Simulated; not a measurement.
Antifluorite Na2Se was calculated with r²SCAN+rVV10 (PAW).

Settings: plane-wave cutoff 560 eV, 10×10×10 k mesh, Fermi–Dirac smearing 0.01 eV, scalar-relativistic PAW data made under PBE.

Computed at the level's own relaxed cell.

Question: Predict the band gap and equilibrium lattice constant a.

Answer: 
band gap: 2.63 eV (direct)
equilibrium lattice constant a: 6.751 Å

Spin–orbit coupling is not included.
